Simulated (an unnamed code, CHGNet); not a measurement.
For 1T (CdI2-type) PdTe₂, the machine-learned potential CHGNet 0.3.0 (trained on PBE and PBE+U data) gives:

- lattice parameter a = 4.088 Å
- lattice parameter c = 5.280 Å
- formation enthalpy = -0.526 eV/atom

Question: What does PBE0 in the unnamed code (plane waves, PAW) give for the same quantities?

Answer: 
- lattice constant a: 4.059 Å (decreases by 0.7 %)
- lattice parameter c: 5.159 Å (shrinks by 2.3 %)
- formation enthalpy: -0.399 eV/atom (moves by +0.127 eV/atom)

Changes are worked out from the printed values.

Unless a cell is named, each level is at its own relaxed cell (CHGNet 0.3.0 25.47, PBE0 24.53 Å³/atom).

Levels without +SOC leave out spin–orbit coupling, which shifts energies and cells of such heavy elements.

Caveats: the cell comes from a level without a dispersion term, which matters for the spacing of layers, chains or molecules (PBE0); the energies of CHGNet 0.3.0 hold corrections fitted to measured formation enthalpies (CHGNet 0.3.0). The unnamed code's density-functional and Hartree–Fock values are scalar-relativistic unless marked +SOC, with PAW data made under PBE.

The unnamed code is an electronic-structure program.
